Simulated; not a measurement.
**Al–N–CH⁺, triplet: the ladder up to UCCSDT(Q)**

Geometry: that of the Al–N–CH, doublet, kept fixed.

```xyz
4

Al    0.0000   -0.1140    2.1755
N     0.0001   -0.1231    0.3423
C     0.0000   -0.2593   -0.8572
H     0.0000    0.4963   -1.6606
```

Basis cc-pVDZ. Only valence electrons are correlated (noble-gas cores frozen), which leaves 12 electrons in 44 orbitals. R marks a restricted (for open shells ROHF) determinant, U an unrestricted one.

Full CI isn't at hand for all of this; UCCSDT(Q) serves as the reference, and is uncertain by about the last step of the cluster series. The frozen core follows each run's orbitals, which can shift R against U totals by a few meV.

Unrestricted rows (U) aren't spin-pure: their determinants' ⟨S²⟩ exceeds S(S+1) by up to 0.16, so they mix in states of higher spin. For open shells CISD is restricted-active-space CI with the open shells as a complete middle space.

- UHF ⟨S²⟩: 2.161
- T1 diagnostic (RCCSD): 0.0678
- largest doubles amplitude (RCCSD): 0.079
- T1 diagnostic (UCCSD): 0.0424

| level | E − E(RHF) (eV) |
| --- | --- |
| UHF | -0.2754 |
| RMP2 | -8.1615 |
| UMP2 | -8.0403 |
| RCCSD | -8.6896 |
| UCCSD | -8.7105 |
| RCCSD(T) | -9.0980 |
| UCCSD(T) | -9.0894 |

(1) Estimate how far UCCSDT(Q) in cc-pVDZ lies from RCCSD(T). The table doesn't fix it; the size of (T) and the diagnostics are the guide.

(1) UCCSDT(Q) in cc-pVDZ lies 73 meV below RCCSD(T), which is 18 % of the (T) step (-408 meV). T1 is raised, but (T) still catches most of what CCSD lacks. The miss exceeds 1 kcal/mol.

The other levels:

```tsv
level	E − E(UCCSDT(Q)) (meV)	share of correlation (%)	wall time
CISD	1325	85.55	11 s
BCCD(T)	72	99.21	18 s
RCCSDT	49	99.47	–
UCCSDT	46	99.50	–
RCCSDT(Q)	5	99.95	3.5 min
```

The correlation energy at UCCSDT(Q), counted from RHF, is -9.171 eV. That run took 3.2 min on 1 thread of AMD EPYC, shared host.

Times hold each run's SCF and search for its determinant on a shared host, so for small cases they say little of a method's own cost; they ran on 1 thread of AMD EPYC.
